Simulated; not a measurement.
Input file for the program: R-CCSD(T)/aug-cc-pV(D+d)Z on SiH4 (SMILES [SiH4]) with ghost functions, monomers drawn apart or pushed together. Files ending in .json are basis or fitting sets from the Basis Set Exchange.

Input:
```yaml
crystal:
  periodic: [false, false, false]
  atoms:
    - {symbol: Si, position_ang: [0.10655027, -0.31917526, 0.64220098]}
    - {symbol: H, position_ang: [-0.27518128, -0.53061173, -0.77427612]}
    - {symbol: H, position_ang: [0.68623971, -1.55908719, 1.19231386]}
    - {symbol: H, position_ang: [-1.14324738, 0.00998596, 1.38020952]}
    - {symbol: H, position_ang: [1.04486590, 0.81481815, 0.74117111]}
basis:
  gaussian:
    orbitals: aug-cc-pV_D+d_Z.json
    ghost_atoms:
      - {symbol: O, position_ang: [0.89258600, 0.29208037, 4.47712256]}
      - {symbol: C, position_ang: [0.01941637, 0.57660925, 5.24893587]}
      - {symbol: O, position_ang: [-1.27455870, 0.71790242, 4.93635537]}
      - {symbol: H, position_ang: [0.16772731, 0.75985405, 6.32062810]}
      - {symbol: H, position_ang: [-1.37369586, 0.54932944, 3.98085160]}
magnetization: {spin_polarized: false}
correlation: {method: ccsd_t, electrons: outside_noble_gas}
scf: {lower_state_search: off}
```

The head of its log:

```
WARN dft: RAYON_NUM_THREADS=2 ignored (pool sized by the plan → 2); use --threads N
Functional definition: HF
these checks for a lower state are left out or cut short: stability, starts, cluster_reference, orbital_swaps, neighbouring_geometries, increment
integrals: 0.38 GiB planned
1234 factors; integrals over basis functions are off by at most 1.2e-3 eV
mean field: 0.34 GiB planned
mean field evaluation 1: about -7924.6825 eV, gradient 9.8e0 eV
mean field evaluation 2: about -7924.6818 eV, gradient 9.8e0 eV
mean field evaluation 4: about -7925.3200 eV, gradient 3.2e-1 eV
mean field evaluation 8: about -7925.3208 eV, gradient 1.4e-5 eV
mean field -7925.32082145 eV, -291.2501682128 hartree, gradient 9.4e-7 eV, S^2 0.000000; 0 other end points of the search recorded, 0 dependent functions left out
5 core orbitals not correlated
reference -7925.32082145 eV, -291.2501682128 hartree; 4, 4 occupied and 146, 146 virtual orbitals, 1234 factors
```

Q: What total energy does the run end on?

A: -291.4068 hartree (reference determinant -291.2502, T1 diagnostic 0.011).
